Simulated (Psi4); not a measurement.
**SiH4O2 (SMILES O[SiH2]O) at TPSS/def2-SVPD**

What is the energy change on altering one bond length of SiH4O2 at TPSS/def2-SVPD? The job is set up through a QCSchema input.

The results are computed with Psi4 1.11.

1 further run of the same task is left out (set aside as unsound or not needed).

### Step 1. The structure to begin with

The species is SiH4O2 (7 atoms), meant as a singlet with charge 0. As SMILES, `O[SiH2]O`. Geometry: relaxed at PBE0-D4/def2-TZVP. This is one conformer, not always the lowest.

Bond lengths: O1–Si2 1.642 Å, Si2–O3 1.642 Å, O1–H4 0.958 Å, Si2–H5 1.481 Å, Si2–H6 1.481 Å, O3–H7 0.958 Å. Angles: O1–Si2–O3 113.5°, O1–Si2–H5 111.5°, O1–Si2–H6 103.9°, O3–Si2–H5 103.9°, O3–Si2–H6 111.5°, Si2–O1–H4 117.7°, Si2–O3–H7 117.7°, H5–Si2–H6 112.9°.

### Step 2. A single-point energy at TPSS/def2-SVPD

input.json reads:

```json
{
 "schema_name": "qcschema_input",
 "schema_version": 1,
 "molecule": {
  "schema_name": "qcschema_molecule",
  "schema_version": 2,
  "symbols": ["O", "Si", "O", "H", "H", "H", "H"],
  "geometry": [-2.61755414, -0.46082861, -0.66968114, 0.09715082, 0.79786127, 0.1497419, 2.40756777, -1.2634142, 0.34612224, -2.75268846, -1.16327761, -2.33341492, 0.99526206, 2.63246408, -1.76379478, -0.4333142, 1.98205814, 2.62970508, 2.30359504, -2.52484418, 1.64134052],
  "molecular_charge": 0,
  "molecular_multiplicity": 1,
  "fix_symmetry": "c1"
 },
 "driver": "energy",
 "model": {
  "method": "tpss",
  "basis": "def2-SVPD"
 },
 "keywords": {
  "puream": true,
  "e_convergence": 1e-09,
  "d_convergence": 1e-08,
  "scf_type": "pk",
  "dft_radial_points": 99,
  "dft_spherical_points": 590
 }
}
```

On the command line:

```sh
$ psi4 --qcschema input.json -n 1 --memory 2200MB
```

stdout:

```text
Psi4 1.11 release

   => Loading Basis Set <=

    Name: DEF2-SVPD
    Role: ORBITAL
    Keyword: BASIS

         ---------------------------------------------------------
                                   SCF
                              RKS Reference
                        1 Threads,   2098 MiB Core
         ---------------------------------------------------------

  ==> Geometry <==

    Molecular point group: c1
    Full point group: C1

    Geometry (in Bohr), charge = 0, multiplicity = 1:

       Center              X                  Y                   Z               Mass
    ------------   -----------------  -----------------  -----------------  -----------------
         O           -2.609319590240    -0.393267794448    -0.657012275900    15.994914619570
         SI           0.105385369760     0.865422085552     0.162410764100    27.976926534650
         O            2.415802319760    -1.195853384448     0.358791104100    15.994914619570
         H           -2.744453910240    -1.095716794448    -2.320746055900     1.007825032230
         H            1.003496609760     2.700024895552    -1.751125915900     1.007825032230
         H           -0.425079650240     2.049618955552     2.642373944100     1.007825032230
         H            2.311829589760    -2.457283364448     1.654009384100     1.007825032230

  Running in c1 symmetry.

  Rotational constants: A =      0.78428  B =      0.24264  C =      0.20407 [cm^-1]
  Rotational constants: A =  23512.21150  B =   7274.21356  C =   6117.89021 [MHz]
  Nuclear repulsion =  120.473952047881767

  Charge       = 0
  Multiplicity = 1
  Electrons    = 34
  Nalpha       = 17
  Nbeta        = 17

  ==> Algorithm <==

  SCF Algorithm Type is PK.
  DIIS enabled.
  MOM disabled.
  Fractional occupation disabled.
  Guess Type is SAD.
  Energy threshold   = 1.00e-09
  Density threshold  = 1.00e-08
  Integral threshold = 1.00e-12

  ==> Primary Basis <==

  Basis Set: DEF2-SVPD
    Blend: DEF2-SVPD
    Number of shells: 44
    Number of basis functions: 102
    Number of Cartesian functions: 108
    Spherical Harmonics?: true
    Max angular momentum: 2

  ==> DFT Potential <==

   => LibXC <=

    Version 7.1.2

   => Composite Functional: TPSS <=

    TPSS Meta-GGA XC Functional

    Deriv               =              1
    GGA                 =           TRUE
    Meta                =           TRUE

    Exchange Hybrid     =          FALSE
    MP2 Hybrid          =          FALSE

   => Exchange Functionals <=

    1.0000   XC_MGGA_X_TPSS

   => Correlation Functionals <=

    1.0000   XC_MGGA_C_TPSS

   => LibXC Density Thresholds  <==

    XC_MGGA_C_TPSS:  1.00E-15
    XC_MGGA_X_TPSS:  1.00E-15

   => Molecular Quadrature <=

    Radial Scheme          =       TREUTLER
    Pruning Scheme         =           NONE
    Nuclear Scheme         =       TREUTLER

    Blocking Scheme        =         OCTREE
    BS radius alpha        =              1
    Pruning alpha          =              1
    Radial Points          =             99
    Spherical Points       =            590
    Total Points           =         392894
    Total Blocks           =           2813
    Max Points             =            256
    Max Functions          =            101
    Weights Tolerance      =       1.00E-15

  ==> Integral Setup <==

  Using in-core PK algorithm.
   Calculation information:
      Number of atoms:                   7
      Number of AO shells:              44
      Number of primitives:             74
      Number of atomic orbitals:       108
      Number of basis functions:       102

      Integral cutoff                 1.00e-12
      Number of threads:                 1

  Performing in-core PK
  Using 27599262 doubles for integral storage.
  We computed 485095 shell quartets total.
  Whereas there are 490545 unique shell quartets.

  ==> DiskJK: Disk-Based J/K Matrices <==

    J tasked:                  Yes
    K tasked:                   No
    wK tasked:                  No
    Memory [MiB]:              825
    Schwarz Cutoff:          1E-12

  Cached 25.0% of DFT collocation blocks in 0.639 [GiB].

  Minimum eigenvalue in the overlap matrix is 5.5456182595E-04.
  Reciprocal condition number of the overlap matrix is 6.8955969647E-05.
    Using symmetric orthogonalization.

  ==> Pre-Iterations <==

  SCF Guess: Superposition of Atomic Densities via on-the-fly atomic UHF (no occupation information).

   -------------------------
    Irrep   Nso     Nmo
   -------------------------
     A        102     102
   -------------------------
    Total     102     102
   -------------------------

  ==> Iterations <==

                        Total Energy        Delta E     RMS |[F,P]|

   @RKS iter SAD:  -441.84469546503863   -4.41845e+02   0.00000e+00
   @RKS iter   1:  -441.88851386023504   -4.38184e-02   9.88014e-03 DIIS/ADIIS
   @RKS iter   2:  -440.25469550930347    1.63382e+00   2.08966e-02 DIIS/ADIIS
   @RKS iter   3:  -442.27022921921969   -2.01553e+00   7.74010e-04 DIIS/ADIIS
   @RKS iter   4:  -442.27299907561024   -2.76986e-03   3.73815e-04 DIIS/ADIIS
   @RKS iter   5:  -442.27383522233765   -8.36147e-04   6.90663e-05 DIIS
   @RKS iter   6:  -442.27386135743967   -2.61351e-05   1.49088e-05 DIIS
   @RKS iter   7:  -442.27386248094069   -1.12350e-06   2.56844e-06 DIIS
   @RKS iter   8:  -442.27386250847439   -2.75337e-08   3.21137e-07 DIIS
   @RKS iter   9:  -442.27386250868858   -2.14186e-10   2.42727e-07 DIIS
   @RKS iter  10:  -442.27386250892124   -2.32660e-10   2.47778e-08 DIIS
   @RKS iter  11:  -442.27386250892425   -3.01270e-12   8.49562e-10 DIIS
  Energy and wave function converged.

  ==> Post-Iterations <==

   Electrons on quadrature grid:
      Ntotal   =   34.0000000564 ; deviation = 5.644e-08

    Orbital Energies [Eh]
    ---------------------

    Doubly Occupied:

       1A    -65.716870     2A    -18.909503     3A    -18.909501
       4A     -5.150987     5A     -3.531814     6A     -3.529969
       7A     -3.528026     8A     -0.946052     9A     -0.927403
      10A     -0.538192    11A     -0.488810    12A     -0.392376
      13A     -0.360944    14A     -0.352307    15A     -0.297625
      16A     -0.290684    17A     -0.280274

    Virtual:

      18A     -0.018486    19A      0.000313    20A      0.036412
      21A      0.044006    22A      0.053080    23A      0.078199
      24A      0.088920    25A      0.103652    26A      0.112265
      27A      0.132381    28A      0.136670    29A      0.141303
      30A      0.165884    31A      0.190558    32A      0.200699
      33A      0.209662    34A      0.212001    35A      0.230272
      36A      0.237420    37A      0.259051    38A      0.276248
      39A      0.295869    40A      0.304343    41A      0.332115
      42A      0.343456    43A      0.358310    44A      0.367176
      45A      0.383528    46A      0.384121    47A      0.400040
      48A      0.409379    49A      0.430623    50A      0.472767
      51A      0.486856    52A      0.506961    53A      0.534321
      54A      0.548937    55A      0.554390    56A      0.578615
      57A      0.620430    58A      0.639549    59A      0.640134
      60A      0.647221    61A      0.667351    62A      0.767813
      63A      0.783107    64A      0.796630    65A      0.843886
      66A      0.882782    67A      0.922760    68A      0.924865
      69A      1.001533    70A      1.021220    71A      1.146517
      72A      1.181476    73A      1.236730    74A      1.308081
      75A      1.322582    76A      1.331350    77A      1.545476
      78A      1.589166    79A      1.653490    80A      1.720299
      81A      1.767272    82A      1.768995    83A      1.803570
      84A      1.848646    85A      1.878709    86A      1.965652
      87A      2.009495    88A      2.044462    89A      2.130677
      90A      2.257616    91A      2.295565    92A      2.331420
      93A      2.810338    94A      2.840119    95A      2.906378
      96A      2.906935    97A      2.982370    98A      2.991429
      99A      3.122437   100A      3.208068   101A      3.842363
     102A      3.847409

    Final Occupation by Irrep:
              A
    DOCC [    17 ]
    NA   [    17 ]
    NB   [    17 ]

  @RKS Final Energy:  -442.27386250892425

   => Energetics <=

    Nuclear Repulsion Energy =            120.4739520478817667
    One-Electron Energy =                -850.1038772540980517
    Two-Electron Energy =                 327.0450018887183319
    DFT Exchange-Correlation Energy =     -39.6889391914262717
    Empirical Dispersion Energy =           0.0000000000000000
    VV10 Nonlocal Energy =                  0.0000000000000000
    Total Energy =                       -442.2738625089242532

Computation Completed

Properties will be evaluated at   0.000000,   0.000000,   0.000000 [a0]

Properties computed using the SCF density matrix

 Multipole Moments:

 ------------------------------------------------------------------------------------
     Multipole            Electronic (a.u.)      Nuclear  (a.u.)        Total (a.u.)
 ------------------------------------------------------------------------------------

 L = 1.  Multiply by 2.5417464519 to convert [e a0] to [Debye]
 Dipole X            :         -0.1173976            0.0730497           -0.0443480
 Dipole Y            :         -0.9637564            0.5995835           -0.3641729
 Dipole Z            :         -0.1807929            0.1124927           -0.0683002
 Magnitude           :                                                    0.3731669

 ------------------------------------------------------------------------------------

	total time  =         48 seconds =       0.80 minutes

    Psi4 run time: 0:00:48.21
```

The result, in JSON:

```text
{
 "driver": "energy",
 "model": {
  "method": "tpss",
  "basis": "def2-SVPD"
 },
 "success": true,
 "return_result": -442.27386250892425,
 "properties": {
  "calcinfo_nbasis": 102,
  "calcinfo_nmo": 102,
  "calcinfo_nalpha": 17,
  "calcinfo_nbeta": 17,
  "calcinfo_natom": 7,
  "nuclear_repulsion_energy": 120.47395204788177,
  "return_energy": -442.27386250892425,
  "scf_one_electron_energy": -850.103877254098,
  "scf_two_electron_energy": 327.04500188871833,
  "scf_xc_energy": -39.68893919142627,
  "scf_dipole_moment": [-0.04434798381390426, -0.3641729152328965, -0.06830017590773874],
  "scf_total_energy": -442.27386250892425,
  "scf_iterations": 11
 }
}
```

Run time: 50 s. Hardware: 1 thread of AMD EPYC 7B13 (Zen 3), shared host; peak memory 1.1 GiB.

[end of part 1 of 2]
